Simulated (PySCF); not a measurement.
Several molecules and their computed UV-vis stick spectra, shuffled. Method: PySCF 2.14.0, density-fitted response routines, TDDFT CAM-B3LYP/def2-SVPD, vertical, gas phase, core orbitals frozen in the response. Geometries: PBE0-D3(BJ)/def2-SVP; one conformer of each isolated species. Triplets are in the Tamm–Dancoff approximation. Relativistic effects are left out although some hold elements past zinc.

A. `[Li][Na]`
B. `CCO[Si@H](P)[AsH2]`
C. `Cc1cc(N([SiH3])[SiH3])on1`
D. `F[C@@H]1OCOC[C@@]1(F)Cl`

Lowest singlet levels (six at most, fewer where fewer were computed) with oscillator strengths:

1. 169 nm (f 0.001); 161 nm (f 0.001); 153 nm (f 0.012); 150 nm (f 0.006); 145 nm (f 0.019); 142 nm (f 0.038); T1 6.68 eV
2. 204 nm (f 0.011); 198 nm (f 0.031); 195 nm (f 0.050); 193 nm (f 0.009); 181 nm (f 0.320); 179 nm (f 0.085); T1 5.41 eV
3. 215 nm (f 0.001); 213 nm (f 0.312); 197 nm (f 0.016); 184 nm (f 0.001); 180 nm (f 0.010); 177 nm (f 0.007); T1 4.19 eV
4. 615 nm (f 0.519); 479 nm (f 1.053 summed over 2 states); 422 nm (f 0.032); 379 nm (f 0.020 summed over 2 states)

**Question.** Which spectrum belongs to which structure?

**Answer.** 1 = D, 2 = B, 3 = C, 4 = A.
- A: S1 at 2.01 eV, HOMO→LUMO (99%); Löwdin shares by element: HOMO sodium 50%, lithium 50%; LUMO lithium 50%, sodium 50%; HOMO -4.43 and LUMO -0.73 eV; point group C∞v.
- B: S1 at 6.07 eV, HOMO→LUMO+1 (74%), HOMO-1→LUMO+1 (8%); Löwdin shares by element: HOMO arsenic 42%, phosphorus 22%, silicon 18%, oxygen 5%; LUMO silicon 23%, arsenic 21%, phosphorus 15%, hydrogen 7% or more (atoms not listed hold the other 34%); HOMO -8.63 and LUMO 0.63 eV.
- C: S1 at 5.78 eV, HOMO→LUMO (93%); Löwdin shares by element: HOMO nitrogen 44%, carbon 35% or more (atoms not listed hold the other 21%); LUMO silicon 47%, hydrogen 13% or more (atoms not listed hold the other 40%); HOMO -7.81 and LUMO 0.79 eV.
- D: S1 at 7.33 eV, HOMO→LUMO (67%), HOMO-2→LUMO (15%); Löwdin shares by element: HOMO oxygen 44%, chlorine 15%, carbon 10% or more (atoms not listed hold the other 30%); LUMO chlorine 56%, carbon 25% or more, fluorine 4% or more (atoms not listed hold the other 15%); HOMO -9.94 and LUMO 1.05 eV.

Run times: 4 timed runs behind this (TDDFT CAM-B3LYP/def2-SVPD; inputs of 2 to 19 atoms) took 0.9 s to 6 min of wall time each, on one thread of Arm Neoverse N1 (where recorded). Some hosts were shared with other jobs, which can slow a run.
